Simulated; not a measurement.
C4H10S can be A, `CC(C)(C)S`, or B, `CCC(C)S`.

Program: an electronic-structure code. Geometries: PBE0-D4/def2-TZVP. ΔE: electronic, gas phase. CCSD(T)/CBS adds triple-zeta CCSD(T) − MP2 to the extrapolated MP2 energy (def2 sets, frozen cores). Functionals use def2-TZVPP. B3LYP here is the variant with VWN-RPA as its local correlation; programs differ in this. Each species was taken in one conformer, which may not be the lowest.

Problem. Which isomer does CCSD(T)/CBS put lower? Give the gap. (Best estimate.)

Solution. Computed: A, by 10.1 kJ/mol.

Problem. Give E(B) − E(A) in kJ/mol with BLYP-D4, MP2/def2-TZVPP, r2SCAN-D4, B3LYP-D4, B3LYP, PBE-D4, CCSD/def2-TZVPP. (An estimate is asked.)

Solution. The calculation gave: BLYP-D4 7.3, MP2/def2-TZVPP 13.2, r2SCAN-D4 8.7, B3LYP-D4 6.8, B3LYP 3.2, PBE-D4 6.5, CCSD/def2-TZVPP 8.9. None reverses the order clearly.

Problem. Does the order hold for the free energy at 298.15 K (harmonic terms from PBE0-D4)? (Best estimate.)

Solution. Computed: Yes: G(B) − G(A) = +10.7 kJ/mol, for one conformer each.

Largest T1 diagnostic: 0.009.

In def2-TZVPP, CCSD(T) changes the Hartree–Fock value by +7.4 kJ/mol (the triples alone add +1.4 kJ/mol) and MP2 changes it by +10.2 kJ/mol. Leaving LDA and LC-ωPBE aside and taking each functional with its dispersion term where it has one, the values, not all of them listed here, spread over 2.8 kJ/mol, from HSE06-D4 to B97M-V. LDA lies +4.1 kJ/mol from PBE without D4.

Wall-clock times of runs on species here (15 atoms): BLYP-D4/def2-TZVPP single point (2 runs), 2.8 to 2.9 s each; PBE-D4/def2-TZVPP single point (2 runs), 3.8 to 4.3 s each; B97M-V/def2-TZVPP single point (2 runs), 9.5 to 9.6 s each; CCSD(T)/def2-TZVPP single point (2 runs), 5.2 min each. They ran on 4 threads of Intel Xeon. The hosts were shared, so the times are rough. The program was a development build.
